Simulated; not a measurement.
**BLYP/cc-pVDZ run of C2H7B (SMILES BCC)**

What is the vertical singlet–triplet gap of C2H7B at BLYP/cc-pVDZ? 

Program for the calculation: unnamed code.

47 further runs of the same task are left out: 47 set aside as unsound or not needed. Runs told in other sessions of the task aren't counted.

## (1) The structure to begin with

C2H7B has 10 atoms, charge 0, and is taken as a singlet. As SMILES, `BCC`. The coordinates come from a PBE0-D4/def2-TZVP relaxation.

Bond lengths: B1–C2 1.551 Å, C2–C3 1.522 Å, B1–H4 1.200 Å, B1–H5 1.199 Å, C2–H6 1.102 Å, C2–H7 1.102 Å, C3–H8 1.093 Å, C3–H9 1.093 Å, C3–H10 1.093 Å. Some angles: B1–C2–C3 118.3°, B1–C2–H6 106.6°, B1–C2–H7 106.4°, C3–C2–H6 111.1°, C3–C2–H7 111.1°, C2–B1–H4 122.2°, C2–B1–H5 119.5°, C2–C3–H8 112.2°, C2–C3–H9 111.1°, C2–C3–H10 111.1°.

## (2) The energy at BLYP/cc-pVDZ

The input, job.yaml:

```yaml
crystal:
  periodic: [false, false, false]
  atoms:
    - {symbol: B, position_ang: [-0.923200, 0.854800, -0.729500]}
    - {symbol: C, position_ang: [0.421700, 0.293700, -0.199000]}
    - {symbol: C, position_ang: [0.384700, -0.913600, 0.727600]}
    - {symbol: H, position_ang: [-1.979600, 0.366600, -0.436300]}
    - {symbol: H, position_ang: [-0.919600, 1.807100, -1.458300]}
    - {symbol: H, position_ang: [0.950700, 1.138100, 0.271400]}
    - {symbol: H, position_ang: [1.046800, 0.094100, -1.084500]}
    - {symbol: H, position_ang: [1.384300, -1.226700, 1.039300]}
    - {symbol: H, position_ang: [-0.190300, -0.697600, 1.631400]}
    - {symbol: H, position_ang: [-0.092300, -1.767800, 0.240900]}
basis:
  gaussian:
    orbitals: cc-pVDZ
hamiltonian:
  xc: {name: BLYP}
accuracy: high
output: {orbitals: {seedname: orbitals}}
```

The run is started by

```sh
$ dft run job.yaml --threads 1 --pin off --max-ram 2610MiB --events-out events.jsonl --progress --plain --runs-dir runs
```

The program printed:

```text
Warning: RAYON_NUM_THREADS=1 ignored (pool sized by the plan → 1); use --threads N
Functional definition: BLYP
  name "BLYP"
  parameter beta = 0.0042
  parameter a = 0.04918
  parameter b = 0.132
  parameter c = 0.2533
  parameter d = 0.349
  exchange = b88_x(beta = beta)
  correlation = lyp_c(a = a, b = b, c = c, d = d)
1881 factors; integrals over basis functions are off by at most 3.1e-9 eV
mean field evaluation 1: about -2852.0921 eV, gradient 6.0e1 eV
mean field evaluation 2: about -2838.3029 eV, gradient 9.1e1 eV
mean field evaluation 4: about -2861.6649 eV, gradient 2.5e0 eV
mean field evaluation 8: about -2861.6834 eV, gradient 6.8e-2 eV
mean field evaluation 16: about -2861.6834 eV, gradient 1.1e-6 eV
mean field -2861.68339599 eV, -105.1649250839 hartree, gradient 6.6e-8 eV, S^2 0.000000; 0 other end points of the search recorded, 0 dependent functions left out
reference -2861.68345301 eV, -105.1649271793 hartree; 12, 12 occupied and 65, 65 virtual orbitals, 1881 factors
Total energy: -2861.68345301 eV, -105.1649271793 hartree
```

It took 4.5 s on 1 thread of Arm Neoverse V1, shared host; peak memory 0.2 GiB.

## (3) The triplet at the same level

The input, run.yaml:

```yaml
basis:
  gaussian:
    orbitals: cc-pVDZ
crystal:
  periodic: [false, false, false]
  atoms:
    - {symbol: B, position_ang: [-0.923200, 0.854800, -0.729500]}
    - {symbol: C, position_ang: [0.421700, 0.293700, -0.199000]}
    - {symbol: C, position_ang: [0.384700, -0.913600, 0.727600]}
    - {symbol: H, position_ang: [-1.979600, 0.366600, -0.436300]}
    - {symbol: H, position_ang: [-0.919600, 1.807100, -1.458300]}
    - {symbol: H, position_ang: [0.950700, 1.138100, 0.271400]}
    - {symbol: H, position_ang: [1.046800, 0.094100, -1.084500]}
    - {symbol: H, position_ang: [1.384300, -1.226700, 1.039300]}
    - {symbol: H, position_ang: [-0.190300, -0.697600, 1.631400]}
    - {symbol: H, position_ang: [-0.092300, -1.767800, 0.240900]}
accuracy: high
output: {orbitals: {seedname: orbitals}}
magnetization:
  spin_polarized: true
  initial_magnetization: 2
hamiltonian:
  xc: {name: BLYP}
```

The run is started by

```sh
$ dft run run.yaml --threads 1 --pin off --max-ram 2610MiB --events-out events.jsonl --progress --plain --runs-dir runs
```

The program printed, shortened:

```text
Warning: RAYON_NUM_THREADS=1 ignored (pool sized by the plan → 1); use --threads N
[... 9 set-up lines as earlier in the session ...]
1881 factors; integrals over basis functions are off by at most 3.1e-9 eV
mean field evaluation 1: about -2846.5834 eV, gradient 4.3e1 eV
mean field evaluation 2: about -2821.1504 eV, gradient 7.6e1 eV
mean field evaluation 4: about -2854.9938 eV, gradient 1.4e1 eV
mean field evaluation 8: about -2856.6889 eV, gradient 3.0e0 eV
mean field evaluation 16: about -2856.7696 eV, gradient 7.4e-5 eV
mean field evaluation 32: about -2855.9069 eV, gradient 2.9e0 eV
mean field -2856.76956500 eV, -104.9843451257 hartree, gradient 2.0e-8 eV, S^2 2.002719; 4 other end points of the search recorded, 0 dependent functions left out
reference -2856.76962215 eV, -104.9843472260 hartree; 13, 11 occupied and 64, 66 virtual orbitals, 1881 factors
Total energy: -2856.76962215 eV, -104.9843472260 hartree
```

It took 16 s on 1 thread of Arm Neoverse V1, shared host; peak memory 0.26 GiB.

## (4) Summary of results

Level: BLYP/cc-pVDZ.

| quantity | value |
| --- | --- |
| singlet: total energy | -105.16493 Eh |
| singlet: HOMO energy | -7.20 eV |
| singlet: LUMO energy | -2.01 eV |
| singlet: HOMO–LUMO gap | 5.19 eV |
| triplet: total energy | -104.98435 Eh |
| triplet: HOMO energy (highest over α and β) | -2.47 eV |
| triplet: ⟨S²⟩ | 2.003 |
| vertical energy of the triplet above the singlet | 4.914 eV |

**Reading.** At this shape the triplet lies 4.91 eV (474 kJ/mol) above the singlet.
